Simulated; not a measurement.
This script for a composite energy at a relaxed geometry of ClH (charge -1) with the program, Python API holds a mistake.

`composite.py`:
```python
"""A composite energy for ClH(-): DFT geometry, MP2 basis limit, coupled-cluster correction."""

import itertools

import dft as az
from ase.data import atomic_numbers, covalent_radii
import numpy as np

geometry_ang = [
    ("H", (0.0, 0.0, 0.0)),
    ("Cl", (0.0, 0.0, 1.39)),
]
molecule = az.Crystal.molecule()
for symbol, xyz in geometry_ang:
    molecule = molecule.atom(symbol, xyz)

calculation = molecule.calculation()
calculation = calculation.basis(gaussian="def2-SVP")
calculation = calculation.functional("r2scan")
calculation = calculation.charge(-1)
calculation = calculation.spin("collinear", total=1)
symbols = [site.symbol for site in molecule.cartesian_sites]
start = np.array([site.position_ang for site in molecule.cartesian_sites], dtype=float)
r = calculation.relax(force_tolerance=0.01, max_steps=30).report
end = np.array(r["positions_ang"])
# pairs closer than 1.2 times the sum of covalent radii, before or after
radius = [covalent_radii[atomic_numbers[s]] for s in symbols]
span = lambda where, i, j: np.linalg.norm(where[i] - where[j])
bonded = [(i, j) for i, j in itertools.combinations(range(len(symbols)), 2) if min(span(start, i, j), span(end, i, j)) < 1.2 * (radius[i] + radius[j])]
print("pair        before    after (A)")
for i, j in bonded:
    print(f"{symbols[i]}{i}-{symbols[j]}{j}".ljust(10), f"{span(start, i, j):8.4f} {span(end, i, j):8.4f}")

minimum = az.Crystal.molecule()
for symbol, place in zip(symbols, end):
    minimum = minimum.atom(symbol, place.tolist())
at_minimum = minimum.calculation().charge(-1).spin("collinear", total=1)
# MP2 extrapolated to the basis limit, plus the small-basis difference CCSD(T) - MP2
level = lambda method, basis: at_minimum.basis(gaussian=basis).correlation(method).run(threads=1).report
small, large, cluster = level("mp2", "cc-pVDZ"), level("mp2", "cc-pVTZ"), level("ccsd_t", "cc-pVDZ")
corr = lambda each: (each["free_energy_ev"] - each["reference_energy_ev"]) / 27.211386246
mp2_limit = (27 * corr(large) - 8 * corr(small)) / 19
pieces = {"HF / cc-pVTZ": large["reference_energy_ev"] / 27.211386246, "MP2 correlation, DZ-TZ limit": mp2_limit, "CCSD(T) - MP2 / cc-pVDZ": corr(cluster) - corr(small)}
for name, value in pieces.items():
    print(f"{name:32s} {value:14.6f} Ha")
print(f"{'sum':32s} {sum(pieces.values()):14.6f} Ha")
print("T1 diagnostic", round(cluster["correlation"]["coupled_cluster"]["t1_diagnostic"], 4))
```

`python composite.py` gives:
```text
Traceback (most recent call last):
  File "composite.py", line 24, in <module>
    r = calculation.relax(force_tolerance=0.01, max_steps=30).report
        ^^^^^^^^^^^^^^^^^^^^^^^^^^^^^^^^^^^^^^^^^^^^^^^^^^^^^^^^^^^^
AttributeError: 'Calculation' object has no attribute 'report'
```

Why does it end like this?

The fault: the calculation is never run. The cap on steps that the faulty run carried goes too. The correction:

```diff
--- before
+++ after
@@ -23,3 +23,3 @@
 start = np.array([site.position_ang for site in molecule.cartesian_sites], dtype=float)
-r = calculation.relax(force_tolerance=0.01, max_steps=30).report
+r = calculation.relax(force_tolerance=0.01).run(threads=1).report
 end = np.array(r["positions_ang"])
```

The mended script runs so:

Running `python composite.py` prints:
```text
pair        before    after (A)
H0-Cl1       1.3900   2.1828
HF / cc-pVTZ                        -460.061789 Ha
MP2 correlation, DZ-TZ limit          -0.230956 Ha
CCSD(T) - MP2 / cc-pVDZ               -0.015467 Ha
sum                                 -460.308212 Ha
T1 diagnostic 0.0151
```

What to keep in mind:
- Total energies depend on the basis set; only differences at equal settings carry meaning.
- The sum leaves out core correlation, relativity, the Hartree-Fock basis error and zero-point energy; a DZ-TZ extrapolation is rough.
- The species is open-shell (spin multiplicity 2).
- Inner cores stay frozen, so this is valence correlation.
- For Al to Cl the sets with a tight d function, cc-pV(X+d)Z, are usual.
- An extrapolation from small basis sets is rough.
- Anions want diffuse functions, which this basis lacks.
- Hardware and time: 5.8 s on 1 thread of Arm Neoverse V2, on a shared host, peak memory 0.17 GiB.

(A comment or docstring line of the script was reworded after the run, the code is as it ran; lines on the test bed's own set-up are left out of the output.)
